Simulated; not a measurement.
Isomers of C2H3ClO, relaxed with PBE0-D4/def2-TZVP; electronic energies, one conformer each and not always the lowest. Functionals use def2-TZVPP; CBS adds triple-zeta CCSD(T) − MP2 to the MP2 limit of def2-TZVPP and def2-QZVPP.

(1) Order them by energy at frozen-core CCSD(T)/CBS, lowest first. (An estimate is asked.)
A. `O/C=C\Cl`
B. `ClC1CO1`
C. `C=C(O)Cl`
D. `O=CCCl`
E. `CC(=O)Cl`

(2) How do MP2/CBS(def2), B2PLYP, r2SCAN-D4, ωB97M-V place them (kJ/mol, against `CC(=O)Cl`)? (Estimate.)

## Answers

(1) E (0.0 kJ/mol), D (64.3 kJ/mol), A (80.6 kJ/mol), C (89.1 kJ/mol), B (151.7 kJ/mol).

(2) Computed: 
| isomer | MP2/CBS(def2) | B2PLYP | r2SCAN-D4 | ωB97M-V |
| --- | --- | --- | --- | --- |
| `ClC1CO1` | 151.4 | 161.4 | 158.5 | 150.8 |
| `O=CCCl` | 69.8 | 69.9 | 81.5 | 67.4 |
| `C=C(O)Cl` | 91.3 | 97.8 | 99.6 | 91.6 |
| `O/C=C\Cl` | 84.4 | 90.1 | 93.3 | 85.1 |

Wall-clock times of runs on species here: PBE0-D4/def2-TZVP vibrational analysis (5 runs), 40 to 75 s each. They ran on 2 to 4 threads of various Arm Neoverse and Intel Xeon processors (where recorded). Some shared hosts; development build.
